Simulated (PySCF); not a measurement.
Exchange reactions among computed molecules.

Theory: PySCF, PBE0-D3(BJ)/def2-SVP geometry optimisation, gas phase. Electronic energies, one conformer each, without zero-point or thermal terms.

| SMILES | formula | E (Eh) |
| --- | --- | --- |
| CF | CH3F | -139.48422 |
| CCCl | C2H5Cl | -538.97455 |
| FCF | CH2F2 | -238.56292 |
| CCCCl | C3H7Cl | -578.21568 |
| CCOC | C3H8O | -193.97419 |
| C=C=CCC | C5H8 | -194.90826 |
| C=C=CCCl | C4H5Cl | ? |
| C=C=COC | C4H6O | -230.73107 |
| C=C[S@@](C)=O | C3H6OS | -590.63618 |
| CCC(C)=O | C4H8O | -232.03282 |
| CCC(N)=O | C3H7NO | -248.07231 |
| COC(C)C | C4H10O | -233.21774 |
| Brc1cccs1 | C4H3BrS | -3125.40207 |
| C#CC(C)(C)O | C5H8O | -269.98585 |
| CC(=O)N(C)C | C4H9NO | -287.29639 |
| CCC(=O)CC | C5H10O | -271.27418 |
| CCC(=O)OC | C4H8O2 | -307.13500 |
| COC(C)(C)C | C5H12O | -272.45975 |
| c1ccnnc1 | C4H4N2 | -263.79247 |
| Brc1ccccc1 | C6H5Br | -2804.76359 |
| Fc1ccccc1 | C6H5F | -330.88290 |
| Nc1cccnc1 | C5H6N2 | -303.08112 |
| Cc1ccc(F)cc1 | C7H7F | -370.12657 |
| Fc1ccc(F)cc1 | C6H4F2 | -429.95204 |

Task: The energy of `C=C=CCCl` is withheld. Estimate it from `CCCCl` + `C=C=COC` → `C=C=CCCl` + `CCOC`, which has the same number of each kind of bond on both sides, and of each kind of atom by element, number of neighbours and number of hydrogens.

Result: If the reaction is taken as thermoneutral, E = -578.21568 + (-230.73107) − (-193.97419) = -614.97256 Eh. The computed energy is -614.97370 Eh, so the reaction energy and the miss are -0.7 kcal/mol.

Task: Give the energies of these reactions in kcal/mol, and sort them by size:
P. `CF` + `Fc1ccc(F)cc1` → `FCF` + `Fc1ccccc1`
Q. `CCC(=O)CC` + `C=C=COC` → `CCC(=O)OC` + `C=C=CCC`
R. `CC(=O)N(C)C` + `c1ccnnc1` → `CCC(N)=O` + `Nc1cccnc1`
S. `CCCCl` + `CCC(C)=O` → `CCCl` + `CCC(=O)CC`
T. `C#CC(C)(C)O` + `Brc1cccs1` → `Brc1ccccc1` + `C=C[S@@](C)=O`
U. `COC(C)(C)C` + `Fc1ccccc1` → `COC(C)C` + `Cc1ccc(F)cc1`

Result: 
```csv
reaction,ΔE (kcal/mol),change in the number of bonds of each kind,atoms by number of neighbours and H
S,-0.1,none,kept
U,-1.0,none,changed
P,-6.0,none,changed
T,-7.4,C=C +1; C–C (aromatic) +3; C–S (aromatic) -2; C–C -3; C–H +1; C–O -1; C–S +2; C≡C -1; O=S +1; O–H -1,changed
Q,-23.9,none,kept
R,-40.5,C–C (aromatic) +1; C–C +1; C–H -4; C–N -1; N–N (aromatic) -1; N–H +4,changed
```

Task: The closer the two sides match in bonds and atoms, the smaller the reaction energy is said to be. Does that hold in this set, the first reaction included?

Result: 3 reactions keep both: 0.1 to 23.9 kcal/mol, mean 8.2; 2 reactions keep the kinds of bond alone: 1.0 to 6.0 kcal/mol, mean 3.5; 2 reactions keep neither: 7.4 to 40.5 kcal/mol, mean 23.9 (sizes). The means don't follow the rule throughout, and single reactions of different groups overlap. A kind of bond is a pair of elements with a drawn order.

Conformers: `[CH3:1][CH2:2][CH2:3][Cl:4]` with C1–C2–C3–Cl4 -63°; `[CH3:1][CH2:2][O:3][CH3:4]` with C1–C2–O3–C4 180°; `[CH2:1]=[C:2]=[CH:3][CH2:4][CH3:5]` with C2–C3–C4–C5 -115°; `[CH2:1]=[C:2]=[CH:3][CH2:4][Cl:5]` with C2–C3–C4–Cl5 122°; `[CH2:1]=[C:2]=[CH:3][O:4][CH3:5]` with C2–C3–O4–C5 -161°; `[CH2:1]=[CH:2][S@@:3]([CH3:4])=[O:5]` with C1–C2–S3–C4 -117°; `[CH3:1][CH2:2][C:3]([CH3:4])=[O:5]` with C1–C2–C3–C4 178°; `[CH3:1][CH2:2][C:3]([NH2:4])=[O:5]` with C1–C2–C3–N4 -171°, C2–C3–N4–H 1° and -178°; `[CH3:1][O:2][CH:3]([CH3:4])[CH3:5]` with C1–O2–C3–C4 -163°; `[CH:1]#[C:2][C:3]([CH3:4])([CH3:5])[OH:6]` with C2–C3–O6–H 56°; `[CH3:1][C:2](=[O:3])[N:4]([CH3:5])[CH3:6]` with C1–C2–N4–C5 1°; `[CH3:1][CH2:2][C:3](=[O:4])[CH2:5][CH3:6]` with C1–C2–C3–O4 0°, C2–C3–C5–C6 -179°; `[CH3:1][CH2:2][C:3](=[O:4])[O:5][CH3:6]` with C1–C2–C3–O4 -4°, C2–C3–O5–C6 179°.

Errors of the small basis tend to cancel where the kinds of bond are kept; the other energies can be off by tens of kJ/mol.

Cost: 24 timed runs behind this (PBE0-D3(BJ)/def2-SVP geometry optimisation; inputs of 5 to 18 atoms) took 1.5 to 63 s of wall time each (median 28 s), on one thread of Intel Xeon at 2.3 GHz (where recorded). Some hosts were shared with other jobs.
